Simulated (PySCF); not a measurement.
Gas-phase reaction: 4 H₃SiCCH + C₄H₈ (1-butene) = 4 SiH₃ + 4 C₃H₃ (propargyl)

Computed with PySCF and rigid-rotor harmonic-oscillator thermochemistry at 1 bar. † marks an energy on the PBE0/def2-TZVP geometry and frequencies; other levels use their own. Open shells (unrestricted): SiH₃ (multiplicity 2), C₃H₃ (propargyl) (multiplicity 2); the rest are closed-shell singlets. B3LYP is the form with VWN-RPA correlation.

PBE/def2-SVP gives ΔH°(298 K) = 1077 kJ.

Q: What do PBE/def2-TZVP†, BLYP/def2-TZVP†, B3LYP/def2-TZVP† give?

A: PBE/def2-TZVP†: 1089 kJ; BLYP/def2-TZVP†: 1061 kJ; B3LYP/def2-TZVP†: 1101 kJ. For scale, ΔH°(298 K) is 1077 kJ at this level, 1244 kJ at ωB97M-V/def2-TZVP†, and runs from 798 to 1425 kJ over the 19 levels computed († marks an energy on the PBE0/def2-TZVP geometry).
